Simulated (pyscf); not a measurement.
Two of the elementary routes open to HC≡N + H₂C=CH₂ in the gas phase (singlet surface):
A. H₂C=CH–CH=NH (C–H broken; C–C, H–N formed)
B. cyclic C₃H₅N (SMILES C1=NCC1) (none broken; C–C, C–N formed)

Single points on ωB97X-D3(BJ)/def2-SVP structures (PySCF, gas phase).

Task: Rank the routes by free-energy barrier at 900 K, lowest first, for ωB97M-D3(BJ)/def2-TZVP energies (ideal gas, 1 atm, RRHO with modes under 100 cm⁻¹ raised to 100, one conformer, R ln 2 for chiral ones without a mode under 150 cm⁻¹).

Result: B (96.7 kcal/mol), A (108.4 kcal/mol)

Route B is the fastest of these, ahead of the next by 11.7 kcal/mol. Of these two, A gives the more stable product (ΔG = +19.7 kcal/mol), whose barrier is 11.7 kcal/mol higher: within this pair, the kinetically and the thermodynamically favoured products differ. At 298 K B is still the fastest. Only these routes are compared, which leaves out the addition to propionitrile, a more stable product than either; each barrier is that of the saddle found, and lower ones may exist. The saddles were treated as closed-shell singlets; where a spin-polarised solution lies lower, the true barrier on that surface differs, so treat these single-reference values with care.
